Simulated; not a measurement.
[B2H7]- (B₂H₇⁻). Total charge -1; singlet. Geometry relaxed at PBE0-D4/def2-TZVPD.

```
atom   x (Å)   y (Å)   z (Å)
  B1   0.822  -0.476   0.634
  H2  -0.426  -0.110   0.454
  B3  -0.800   0.482  -0.657
  H4   0.748  -0.424   1.855
  H5   0.902  -1.615   0.216
  H6   1.649   0.284   0.186
  H7  -0.687   1.675  -0.453
  H8  -1.959   0.095  -0.575
  H9  -0.250   0.089  -1.660
```

Problem. Estimate the harmonic wavenumbers at RKS PBE0-D4/def2-TZVPD (unscaled). Is this a minimum?

Solution. 107, 199, 275, 636, 813, 862, 953, 1055, 1091, 1151, 1154, 1159, 1170, 1569, 2190, 2367, 2383, 2442, 2446, 2503, 2505 cm⁻¹. Yes, no mode is imaginary beyond noise. Zero-point energy 173.6 kJ/mol. It took 31 s on 4 threads of Arm Neoverse V1 on a shared host.
